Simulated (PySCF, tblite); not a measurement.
**C₂H₉N, a complex of two parts: NMR shifts, interaction energy, spin-spin couplings and core binding energies**

Wanted: the NMR shifts, interaction energy, spin-spin couplings and core binding energies for `C` with `CN`.

Computed with tblite 0.8.0 and PySCF 2.14.0; each step states its level. No surroundings beyond the atoms listed, unless a continuum is named. Atoms count from 0, parts from 1.

## 1. The system as given

12 atoms, charge 0, multiplicity 1; geometry: rigid parts in contact. Parts: 1 = atoms 0–4, `C`, charge 0; 2 = atoms 5–11, `CN`, charge 0.

## 2. Search for minima with GFN2-xTB

What the job is given:

```
{"job": {"kind": "dock", "xc": "GFN2-xTB", "basis": "xTB"}, "charge": 0, "multiplicity": 1, "parts": [{"atoms": "0-4", "charge": 0, "multiplicity": 1}, {"atoms": "5-11", "charge": 0, "multiplicity": 1}]}
C      0.000030     0.000014    -0.000053
H      0.895968    -0.548325    -0.259805
H      0.125376     1.041829    -0.264185
H     -0.178116    -0.083415     1.064132
H     -0.843258    -0.410103    -0.540090
C     -4.040096    -1.638385    -0.721006
N     -2.689767    -1.198965    -1.026392
H     -4.648006    -1.886758    -1.603201
H     -3.983170    -2.520589    -0.084123
H     -4.545388    -0.847335    -0.167865
H     -2.191987    -1.920869    -1.536926
H     -2.714710    -0.371804    -1.613524
```

With the program's defaults for keys left out, this is: GFN2-xTB search for minima from random contacts, gas phase.

On the command line:

```
OMP_NUM_THREADS=1 python cluster_run.py task.json out
```

This one command runs all jobs of the session in turn.

The log of the run:

```text
step      E/eV     max force
  0    -320.04831    0.226
  1    -320.04993    0.165
  2    -320.05547    0.128
  3    -320.05750    0.163
  4    -320.06268    0.244
  5    -320.06771    0.278
  6    -320.07629    0.288
  7    -320.08674    0.264
  8    -320.09810    0.344
  9    -320.10681    0.291
 10    -320.11187    0.156
 11    -320.11510    0.149
 12    -320.11753    0.131
 13    -320.11866    0.107
 14    -320.11925    0.076
 15    -320.11973    0.055
 16    -320.12000    0.034
 17    -320.12016    0.030
 18    -320.12029    0.033
 19    -320.12043    0.030
 20    -320.12053    0.022
 21    -320.12060    0.020
 22    -320.12067    0.022
 23    -320.12077    0.028
 24    -320.12091    0.035
 25    -320.12110    0.039
 26    -320.12139    0.036
 27    -320.12182    0.036
 28    -320.12234    0.043
 29    -320.12273    0.041
 30    -320.12289    0.030
 31    -320.12297    0.023
 32    -320.12305    0.019
 33    -320.12314    0.029
 34    -320.12324    0.036
 35    -320.12334    0.031
 36    -320.12346    0.030
 37    -320.12365    0.040
 38    -320.12394    0.051
 39    -320.12431    0.061
 40    -320.12468    0.067
 41    -320.12504    0.066
 42    -320.12548    0.053
 43    -320.12595    0.058
 44    -320.12627    0.045
 45    -320.12643    0.039
 46    -320.12652    0.036
 47    -320.12661    0.028
 48    -320.12669    0.022
 49    -320.12674    0.015
 50    -320.12677    0.010

distinct minima (kcal/mol above the one taken): 0.00 0.50 0.70 0.98
by PBE0-D3(BJ)/def2-SVP single points: 0.00 1.53 1.60 2.34
binding energy -1.280 kcal/mol
```

The steps of the relaxation:

| step | energy from step 0 (eV) | largest force (eV/Å) |
| --- | --- | --- |
| 0 | 0.0000 | 0.2254 |
| 2 | -0.0072 | 0.1285 |
| 4 | -0.0144 | 0.2434 |
| 6 | -0.0280 | 0.2884 |
| 8 | -0.0498 | 0.3431 |
| 10 | -0.0636 | 0.1564 |
| 12 | -0.0692 | 0.1307 |
| 14 | -0.0709 | 0.0756 |
| 16 | -0.0717 | 0.0348 |
| 18 | -0.0720 | 0.0324 |
| 20 | -0.0722 | 0.0218 |
| 22 | -0.0724 | 0.0212 |
| 24 | -0.0726 | 0.0346 |
| 26 | -0.0731 | 0.0361 |
| 28 | -0.0740 | 0.0426 |
| 30 | -0.0746 | 0.0303 |
| 32 | -0.0747 | 0.0188 |
| 34 | -0.0749 | 0.0357 |
| 36 | -0.0752 | 0.0302 |
| 38 | -0.0756 | 0.0506 |
| 40 | -0.0764 | 0.0675 |
| 42 | -0.0772 | 0.0534 |
| 44 | -0.0780 | 0.0445 |
| 46 | -0.0782 | 0.0362 |
| 48 | -0.0784 | 0.0216 |
| 50 | -0.0785 | 0.0097 |

Distances of close pairs at the start and the end, largest changes first:

| bond | before (Å) | after (Å) | change (Å) |
| --- | --- | --- | --- |
| C0–H4 | 1.082 | 1.083 | +0.001 |
| C5–N6 | 1.452 | 1.453 | +0.001 |
| C0–H2 | 1.082 | 1.082 | +0.000 |
| C0–H1 | 1.082 | 1.082 | +0.000 |
| N6–H11 | 1.015 | 1.015 | +0.000 |
| N6–H10 | 1.015 | 1.015 | +0.000 |
| C5–H7 | 1.100 | 1.099 | -0.000 |
| C5–H8 | 1.090 | 1.089 | -0.000 |

Contacts between the parts in the structure taken on (a selection, picked against the atoms' radii; other short pairs can be missing):

| atoms | distance (Å) | kind (by distance and angle) | angle (°) |
| --- | --- | --- | --- |
| H4···N6 | 2.38 | weak hydrogen bond | 166 |

Minima and a leading contact of each: 0.00 kcal/mol, H4···N6 2.38 Å (weak hydrogen bond); 0.51 kcal/mol, C0···H10 2.95 Å (at van der Waals distance); 0.70 kcal/mol, C0···H10 3.30 Å (beyond van der Waals contact); 0.98 kcal/mol, H3···H8 2.67 Å (beyond van der Waals contact).

## 3. Relaxing the molecule at PBE0-D3(BJ)/def2-TZVPD

What the job is given:

```
{"job": {"xc": "PBE0", "basis": "def2-TZVPD", "d3": "d3bj", "grid": 2, "kind": "geom", "shake": 0.01}, "charge": 0, "multiplicity": 1, "parts": [{"atoms": "0-4", "charge": 0, "multiplicity": 1}, {"atoms": "5-11", "charge": 0, "multiplicity": 1}]}
C      0.104766     0.015374     0.143906
H      0.878191    -0.570258    -0.267980
H      0.144185     1.043962    -0.262159
H      0.203697     0.073678     1.214624
H     -0.874902    -0.391223    -0.150288
C     -4.058825    -1.643957    -0.735807
N     -2.765170    -1.237751    -1.283468
H     -4.778702    -1.948883    -1.492665
H     -3.890832    -2.479402    -0.035548
H     -4.472744    -0.822685    -0.150556
H     -2.367285    -1.998058    -1.804405
H     -2.897013    -0.453086    -1.911691
```

The log of the run:

```text
step   0  E = -136.25542593  max force = 0.027087
step   1  E = -136.25791438  max force = 0.001800
step   2  E = -136.25794492  max force = 0.000303
step   3  E = -136.25796349  max force = 0.000582
step   4  E = -136.25799143  max force = 0.000765
step   5  E = -136.25800369  max force = 0.000518
step   6  E = -136.25800702  max force = 0.000136
optimisation converged
```

Wall time 1.9 min (1 thread of Arm Neoverse N1, shared host); peak memory 0.67 GiB.

The steps of the relaxation:

| step | energy from step 0 (eV) | largest force component (eV/Å) |
| --- | --- | --- |
| 0 | 0.0000 | 1.3929 |
| 1 | -0.0677 | 0.0926 |
| 2 | -0.0685 | 0.0156 |
| 3 | -0.0691 | 0.0299 |
| 4 | -0.0698 | 0.0393 |
| 5 | -0.0701 | 0.0266 |
| 6 | -0.0702 | 0.0070 |

Distances of close pairs at the start and the end, largest changes first:

| bond | before (Å) | after (Å) | change (Å) |
| --- | --- | --- | --- |
| C0–H1 | 1.054 | 1.091 | +0.037 |
| C0–H2 | 1.107 | 1.090 | -0.016 |
| C0–H3 | 1.077 | 1.090 | +0.013 |
| C5–H8 | 1.103 | 1.092 | -0.011 |
| C5–H7 | 1.088 | 1.099 | +0.011 |
| C0–H4 | 1.101 | 1.091 | -0.010 |
| C5–N6 | 1.462 | 1.454 | -0.009 |
| N6–H10 | 1.004 | 1.012 | +0.008 |

The next job starts from the end point, and lists it.

| at the end point | value |
| --- | --- |
| point group (found at 0.08 Å tolerance) | C1 |
| rotational constants (GHz, main isotopes) | 29.738, 2.383, 2.296 |
| dipole moment (D) | 1.56 |

Contacts at the end point (a selection, picked against the atoms' radii; other short pairs can be missing):

| atoms | distance (Å) | kind (by distance and angle) | angle (°) |
| --- | --- | --- | --- |
| H4···N6 | 2.70 | inside the van der Waals sum | – |

Against the parts relaxed at this level the binding energy is -1.12 kcal/mol, without counterpoise.

## 4. NMR shieldings: PBE0/pcSseg-2

What the job is given:

```
{"job": {"kind": "nmr", "xc": "PBE0", "basis": "pcSseg-2"}, "charge": 0, "multiplicity": 1, "parts": [{"atoms": "0-4", "charge": 0, "multiplicity": 1}, {"atoms": "5-11", "charge": 0, "multiplicity": 1}]}
C      0.222458     0.090361     0.195361
H      1.038196    -0.510848    -0.207610
H      0.300645     1.106612    -0.192241
H      0.297891     0.114291     1.282729
H     -0.733784    -0.343316    -0.100403
C     -4.171885    -1.695163    -0.771221
N     -2.912711    -1.302129    -1.381991
H     -4.953637    -2.012495    -1.475373
H     -3.995021    -2.517766    -0.075009
H     -4.566357    -0.861208    -0.186906
H     -2.519739    -2.063871    -1.920006
H     -3.048424    -0.531040    -2.023258
```

With the program's defaults for keys left out, this is: GIAO PBE0/pcSseg-2 NMR shielding, non-relativistic, gas phase.

The log of the run:

```text
coarse grid: 8816 points
cycle   1  E = -136.2081399767  dE = -2.023e-01  |g| = 4.398e-01  |ddm| = 1.923e+00
cycle   2  E = -136.1916657188  dE =  1.647e-02  |g| = 5.242e-01  |ddm| = 6.577e-01
cycle   3  E = -136.2554219456  dE = -6.376e-02  |g| = 4.908e-02  |ddm| = 3.646e-01
cycle   4  E = -136.2558220395  dE = -4.001e-04  |g| = 2.016e-02  |ddm| = 3.428e-02
cycle   5  E = -136.2559077043  dE = -8.566e-05  |g| = 3.050e-03  |ddm| = 1.251e-02
cycle   6  E = -136.2559096161  dE = -1.912e-06  |g| = 3.947e-04  |ddm| = 2.168e-03
final grid: 81760 points
cycle   7  E = -136.2573761743  dE = -7.383e-05  |g| = 7.836e-03  |ddm| = 2.387e-02
cycle   8  E = -136.2573709326  dE =  5.242e-06  |g| = 9.235e-03  |ddm| = 9.754e-03
cycle   9  E = -136.2573905566  dE = -1.962e-05  |g| = 6.604e-04  |ddm| = 5.509e-03
cycle  10  E = -136.2573906315  dE = -7.496e-08  |g| = 2.668e-04  |ddm| = 4.795e-04
cycle  11  E = -136.2573906462  dE = -1.472e-08  |g| = 3.139e-05  |ddm| = 1.543e-04
cycle  12  E = -136.2573906464  dE = -1.895e-10  |g| = 5.146e-06  |ddm| = 2.613e-05
converged SCF energy = -136.2573906464

GIAO shielding tensors (ppm)
atom      isotropic    diamagn.    paramagn.     s11        s22        s33       span
  0 C      191.749     246.073     -54.324    191.032    191.521    192.694      1.662
  1 H       31.574      31.804      -0.230     28.081     28.842     37.799      9.718
  2 H       31.574      31.825      -0.251     28.074     28.877     37.772      9.698
  3 H       31.500      31.504      -0.004     28.066     28.612     37.822      9.755
  4 H       30.127      32.233      -2.106     25.110     25.176     40.094     14.985
  5 C      153.696     228.603     -74.907    131.550    143.494    186.044     54.494
  6 N      241.979     299.924     -57.945    212.178    244.051    269.707     57.529
  7 H       28.798      22.803       5.995     23.694     26.851     35.849     12.155
  8 H       29.049      26.884       2.165     25.001     27.516     34.630      9.629
  9 H       29.049      27.119       1.930     24.977     27.578     34.590      9.613
 10 H       31.311      32.126      -0.815     24.655     28.981     40.296     15.641
 11 H       31.332      32.427      -1.095     24.790     28.951     40.255     15.465

== part 1 alone, relaxed ==
coarse grid: 3568 points
cycle   1  E = -40.4548435135  dE = -1.878e-01  |g| = 2.813e-01  |ddm| = 1.166e+00
cycle   2  E = -40.4513633456  dE =  3.480e-03  |g| = 3.056e-01  |ddm| = 3.099e-01
cycle   3  E = -40.4753986150  dE = -2.404e-02  |g| = 1.863e-03  |ddm| = 1.551e-01
cycle   4  E = -40.4753994860  dE = -8.710e-07  |g| = 1.776e-04  |ddm| = 2.494e-03
final grid: 32696 points
cycle   5  E = -40.4756840677  dE = -3.265e-05  |g| = 4.515e-03  |ddm| = 1.324e-02
cycle   6  E = -40.4756831889  dE =  8.788e-07  |g| = 4.875e-03  |ddm| = 4.349e-03
cycle   7  E = -40.4756890102  dE = -5.821e-06  |g| = 3.920e-05  |ddm| = 2.400e-03
cycle   8  E = -40.4756890106  dE = -4.329e-10  |g| = 7.601e-06  |ddm| = 4.068e-05
converged SCF energy = -40.4756890106

GIAO shielding tensors (ppm)
atom      isotropic    diamagn.    paramagn.     s11        s22        s33       span
  0 C      191.667     244.003     -52.337    191.666    191.667    191.667      0.001
  1 H       31.312      29.981       1.331     28.112     28.112     37.713      9.601
  2 H       31.312      29.980       1.332     28.112     28.112     37.713      9.601
  3 H       31.312      29.980       1.332     28.112     28.112     37.713      9.601
  4 H       31.312      29.980       1.332     28.112     28.112     37.713      9.601

== part 2 alone, relaxed ==
coarse grid: 5248 points
cycle   1  E = -95.7511264041  dE = -1.448e-02  |g| = 3.435e-01  |ddm| = 1.524e+00
cycle   2  E = -95.7364146628  dE =  1.471e-02  |g| = 4.396e-01  |ddm| = 5.637e-01
cycle   3  E = -95.7789977351  dE = -4.258e-02  |g| = 3.459e-02  |ddm| = 3.032e-01
cycle   4  E = -95.7791916498  dE = -1.939e-04  |g| = 1.313e-02  |ddm| = 2.235e-02
cycle   5  E = -95.7792263169  dE = -3.467e-05  |g| = 3.506e-03  |ddm| = 8.225e-03
cycle   6  E = -95.7792290171  dE = -2.700e-06  |g| = 2.800e-04  |ddm| = 1.969e-03
final grid: 49064 points
cycle   7  E = -95.7804304145  dE = -4.180e-05  |g| = 6.132e-03  |ddm| = 1.600e-02
cycle   8  E = -95.7804262716  dE =  4.143e-06  |g| = 7.537e-03  |ddm| = 7.776e-03
cycle   9  E = -95.7804390531  dE = -1.278e-05  |g| = 5.132e-04  |ddm| = 4.368e-03
cycle  10  E = -95.7804390978  dE = -4.467e-08  |g| = 2.139e-04  |ddm| = 3.659e-04
cycle  11  E = -95.7804391072  dE = -9.390e-09  |g| = 2.791e-05  |ddm| = 1.173e-04
cycle  12  E = -95.7804391074  dE = -1.639e-10  |g| = 2.638e-06  |ddm| = 2.094e-05
converged SCF energy = -95.7804391074

GIAO shielding tensors (ppm)
atom      isotropic    diamagn.    paramagn.     s11        s22        s33       span
  0 C      153.421     239.099     -85.678    131.283    143.212    185.769     54.486
  1 N      245.438     313.528     -68.090    212.210    248.983    275.120     62.910
  2 H       28.809      29.655      -0.847     23.846     27.018     35.563     11.717
  3 H       29.058      29.329      -0.271     25.165     27.391     34.617      9.453
  4 H       29.056      29.324      -0.268     25.150     27.396     34.621      9.471
  5 H       31.387      31.491      -0.103     24.322     28.974     40.867     16.545
  6 H       31.390      31.490      -0.100     24.324     28.975     40.871     16.547
```

It took 43 s on 1 thread of Arm Neoverse N1, shared host; peak memory 0.8 GiB.

No reference compound was run at this level, so shieldings alone are listed.

| atoms | environment | σ (ppm) |
| --- | --- | --- |
| C5 | carbon bonded to N, 3 H | 153.7 |
| C0 | carbon bonded to 4 H | 191.7 |
| H7 | hydrogen on a carbon bonded to N | 28.80 |
| H9 | hydrogen on a carbon bonded to N | 29.05 |
| H8 | hydrogen on a carbon bonded to N | 29.05 |
| H4 | hydrogen on a carbon | 30.13 |
| H10 | hydrogen on a nitrogen bonded to C | 31.31 |
| H11 | hydrogen on a nitrogen bonded to C | 31.33 |
| H3 | hydrogen on a carbon | 31.50 |
| H1 | hydrogen on a carbon | 31.57 |
| H2 | hydrogen on a carbon | 31.57 |
| N6 | nitrogen bonded to C, 2 H | 242.0 |

Charges from the same density, by scheme (e):

| atoms | Mulliken | IAO | Hirshfeld | ESP fit |
| --- | --- | --- | --- | --- |
| C0 | -0.13 | -0.62 | -0.19 | -0.58 |
| C5 | 0.07 | -0.31 | -0.08 | -0.01 |
| N6 | -0.40 | -0.60 | -0.23 | -0.51 |

Mayer bond orders: C5–N6 0.95.

What binding changes (parts relaxed alone, same level, their own basis):

| atom | σ alone (ppm) | σ in the cluster | shift on binding (ppm) |
| --- | --- | --- | --- |
| N6 | 245.44 | 241.98 | +3.46 |
| C5 | 153.42 | 153.70 | -0.27 |
| C0 | 191.67 | 191.75 | -0.08 |
| H10 | 31.39 | 31.31 | +0.08 |
| H11 | 31.39 | 31.33 | +0.06 |
| H4 | 31.31 | 30.13 | +1.19 |
| H2 | 31.31 | 31.57 | -0.26 |
| H1 | 31.31 | 31.57 | -0.26 |
| H3 | 31.31 | 31.50 | -0.19 |

## 5. Counterpoise and decomposition: wB97M-D3(BJ)/def2-TZVPD

The job, as its differences from that of step 4:

```diff
@@ -1,2 +1,2 @@
-{"job": {"kind": "nmr", "xc": "PBE0", "basis": "pcSseg-2"}, "charge": 0, "multiplicity": 1, "parts": [{"atoms": "0-4", "charge": 0, "multiplicity": 1}, {"atoms": "5-11", "charge": 0, "multiplicity": 1}]}
+{"job": {"kind": "inter", "xc": "wB97M-D3(BJ)", "basis": "def2-TZVPD", "pairs": false}, "charge": 0, "multiplicity": 1, "parts": [{"atoms": "0-4", "charge": 0, "multiplicity": 1}, {"atoms": "5-11", "charge": 0, "multiplicity": 1}]}
 C      0.222458     0.090361     0.195361
```

Method: wB97M-D3(BJ)/def2-TZVPD interaction energy, counterpoise and uncorrected, gas phase.

The log of the run:

```text
part 1, own basis, geometry of the cluster
coarse grid: 15072 points
cycle   1  E = -40.5277348050  dE = -1.779e-01  |g| = 1.391e-01  |ddm| = 1.256e+00
cycle   2  E = -40.5303317860  dE = -2.597e-03  |g| = 9.342e-02  |ddm| = 2.042e-01
cycle   3  E = -40.5323552883  dE = -2.024e-03  |g| = 5.507e-03  |ddm| = 5.166e-02
cycle   4  E = -40.5323645997  dE = -9.311e-06  |g| = 3.995e-04  |ddm| = 1.319e-02
final grid: 32696 points
cycle   5  E = -40.5323568297  dE = -1.124e-07  |g| = 1.074e-04  |ddm| = 3.589e-03
cycle   6  E = -40.5323568376  dE = -7.863e-09  |g| = 4.040e-05  |ddm| = 9.021e-04
cycle   7  E = -40.5323568383  dE = -7.101e-10  |g| = 2.156e-05  |ddm| = 2.343e-04
converged SCF energy = -40.5323568383

part 2, own basis, geometry of the cluster
coarse grid: 22664 points
cycle   1  E = -95.8934619888  dE =  2.824e-02  |g| = 2.674e-01  |ddm| = 1.753e+00
cycle   2  E = -95.9017503407  dE = -8.288e-03  |g| = 2.245e-01  |ddm| = 7.363e-01
cycle   3  E = -95.9111857751  dE = -9.435e-03  |g| = 2.653e-02  |ddm| = 2.054e-01
cycle   4  E = -95.9113518808  dE = -1.661e-04  |g| = 6.102e-03  |ddm| = 5.780e-02
cycle   5  E = -95.9113654373  dE = -1.356e-05  |g| = 1.449e-03  |ddm| = 2.069e-02
cycle   6  E = -95.9113664015  dE = -9.641e-07  |g| = 6.124e-04  |ddm| = 6.857e-03
final grid: 49064 points
cycle   7  E = -95.9113479559  dE = -1.284e-07  |g| = 3.596e-04  |ddm| = 4.030e-03
cycle   8  E = -95.9113479835  dE = -2.760e-08  |g| = 2.800e-04  |ddm| = 1.306e-03
cycle   9  E = -95.9113480016  dE = -1.804e-08  |g| = 3.709e-05  |ddm| = 3.121e-04
cycle  10  E = -95.9113480034  dE = -1.806e-09  |g| = 2.361e-05  |ddm| = 4.854e-04
cycle  11  E = -95.9113480036  dE = -2.360e-10  |g| = 3.639e-06  |ddm| = 1.274e-04
converged SCF energy = -95.9113480036

part 1, own basis, relaxed alone
coarse grid: 15072 points
cycle   1  E = -40.5277052620  dE = -1.757e-01  |g| = 1.399e-01  |ddm| = 1.257e+00
cycle   2  E = -40.5303288941  dE = -2.624e-03  |g| = 9.395e-02  |ddm| = 2.058e-01
cycle   3  E = -40.5323745809  dE = -2.046e-03  |g| = 5.485e-03  |ddm| = 5.195e-02
cycle   4  E = -40.5323838476  dE = -9.267e-06  |g| = 4.006e-04  |ddm| = 1.327e-02
final grid: 32696 points
cycle   5  E = -40.5323765371  dE = -1.027e-07  |g| = 1.008e-04  |ddm| = 2.662e-03
cycle   6  E = -40.5323765441  dE = -7.028e-09  |g| = 3.620e-05  |ddm| = 7.391e-04
cycle   7  E = -40.5323765448  dE = -6.221e-10  |g| = 1.947e-05  |ddm| = 2.118e-04
converged SCF energy = -40.5323765448

part 2, own basis, relaxed alone
coarse grid: 22664 points
cycle   1  E = -95.8934527434  dE =  2.854e-02  |g| = 2.674e-01  |ddm| = 1.753e+00
cycle   2  E = -95.9017521499  dE = -8.299e-03  |g| = 2.243e-01  |ddm| = 7.346e-01
cycle   3  E = -95.9111767641  dE = -9.425e-03  |g| = 2.657e-02  |ddm| = 2.049e-01
cycle   4  E = -95.9113431337  dE = -1.664e-04  |g| = 6.101e-03  |ddm| = 5.768e-02
cycle   5  E = -95.9113566865  dE = -1.355e-05  |g| = 1.444e-03  |ddm| = 2.065e-02
cycle   6  E = -95.9113576460  dE = -9.595e-07  |g| = 6.111e-04  |ddm| = 6.840e-03
final grid: 49064 points
cycle   7  E = -95.9113412866  dE = -1.229e-07  |g| = 3.565e-04  |ddm| = 5.267e-03
cycle   8  E = -95.9113413129  dE = -2.628e-08  |g| = 2.771e-04  |ddm| = 1.484e-03
cycle   9  E = -95.9113413305  dE = -1.762e-08  |g| = 3.543e-05  |ddm| = 3.269e-04
cycle  10  E = -95.9113413322  dE = -1.643e-09  |g| = 2.274e-05  |ddm| = 4.980e-04
cycle  11  E = -95.9113413324  dE = -2.148e-10  |g| = 3.470e-06  |ddm| = 1.258e-04
converged SCF energy = -95.9113413324

cluster
final grid: 81760 points
cycle   1  E = -136.4442631611  dE = -8.389e-04  |g| = 1.009e-02  |ddm| = 1.534e+00
cycle   2  E = -136.4443105682  dE = -4.741e-05  |g| = 5.916e-03  |ddm| = 2.761e-01
cycle   3  E = -136.4443187899  dE = -8.222e-06  |g| = 2.369e-03  |ddm| = 3.054e-02
cycle   4  E = -136.4443206536  dE = -1.864e-06  |g| = 3.524e-04  |ddm| = 2.477e-02
cycle   5  E = -136.4443207192  dE = -6.557e-08  |g| = 9.724e-05  |ddm| = 2.671e-03
cycle   6  E = -136.4443207232  dE = -4.009e-09  |g| = 3.960e-05  |ddm| = 1.135e-03
cycle   7  E = -136.4443207238  dE = -6.507e-10  |g| = 4.821e-06  |ddm| = 4.348e-04
converged SCF energy = -136.4443207238

part 1 in the basis of the cluster
final grid: 81760 points
cycle   1  E = -40.5323831785  dE = -2.690e-05  |g| = 9.676e-04  |ddm| = 1.151e+00
cycle   2  E = -40.5323837437  dE = -5.652e-07  |g| = 1.589e-04  |ddm| = 2.121e-01
cycle   3  E = -40.5323837631  dE = -1.943e-08  |g| = 3.227e-05  |ddm| = 3.494e-02
cycle   4  E = -40.5323837634  dE = -3.188e-10  |g| = 1.166e-05  |ddm| = 1.433e-04
converged SCF energy = -40.5323837634

part 2 in the basis of the cluster
final grid: 81760 points
cycle   1  E = -95.9114618061  dE = -1.146e-04  |g| = 2.361e-03  |ddm| = 7.519e-01
cycle   2  E = -95.9114671606  dE = -5.355e-06  |g| = 5.919e-04  |ddm| = 1.180e-01
cycle   3  E = -95.9114675565  dE = -3.960e-07  |g| = 3.377e-04  |ddm| = 2.843e-02
cycle   4  E = -95.9114675824  dE = -2.585e-08  |g| = 4.532e-05  |ddm| = 1.423e-03
cycle   5  E = -95.9114675846  dE = -2.260e-09  |g| = 9.369e-06  |ddm| = 7.338e-04
cycle   6  E = -95.9114675847  dE = -5.139e-11  |g| = 4.441e-06  |ddm| = 5.153e-05
converged SCF energy = -95.9114675847

Interaction energy (kcal/mol)
  counterpoise       -0.829
  uncorrected        -0.922
  dispersion part    -0.535
  deformation         0.009
  binding            -0.821

Decomposition of the uncorrected value (kcal/mol)
  electrostatic      -1.244
  Pauli               1.420
  orbital            -0.563
  dispersion         -0.535

Charge of each part in the cluster: -0.005 0.005
```

Run time: 61 s. Hardware: 1 thread of Arm Neoverse N1, shared host; peak memory 0.61 GiB.

Contacts at this geometry (a selection, picked against the atoms' radii; other short pairs can be missing):

| atoms | distance (Å) | kind (by distance and angle) | angle (°) |
| --- | --- | --- | --- |
| H4···N6 | 2.70 | inside the van der Waals sum | – |

The decomposition goes in steps from the parts' own densities: electrostatics between them unchanged, then the rise on making their orbitals orthogonal (called Pauli here; it holds the exchange-correlation between the parts too, so it can be small or negative at long range), then orbital relaxation, then the dispersion term. Charges of the parts share the cluster's density out in proportion to the parts' own densities.

The SCF energies in the log hold no dispersion term; the tabulated energies do.

The parts:

| part | SMILES | deformation (kcal/mol) | HOMO alone (eV) | charge in the cluster (e) |
| --- | --- | --- | --- | --- |
| 1 | C | 0.01 | -13.50 | -0.005 |
| 2 | CN | 0.00 | -9.36 | 0.005 |

(Part 1 of 3 ends here.)
